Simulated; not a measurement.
**Si in the β-tin structure (high-pressure phase Si-II), relaxed at zero pressure: properties by level of theory**

| level (code) | lattice constant a (Å) | lattice parameter c (Å) |
|---|---|---|
| LDA | 4.760 | 2.617 |
| PBE-D3(BJ) | 4.758 | (withheld) |
| PBE-D4 | 4.762 | (withheld) |
| r²SCAN | (withheld) | 2.680 |
| r²SCAN-D4 | 4.763 | (withheld) |

Problem. Some entries are withheld; supply them.

Solution. 
- PBE-D3(BJ), lattice parameter c (Å): 2.609
- PBE-D4, lattice parameter c (Å): 2.612
- r²SCAN, lattice constant a (Å): 4.776
- r²SCAN-D4, lattice parameter c (Å): 2.658

The program's density-functional and Hartree–Fock values are scalar-relativistic unless marked +SOC, with PAW data made under PBE.

β-tin Si is stable only under pressure, so these zero-pressure cells aren't to be compared directly with cells measured under pressure.
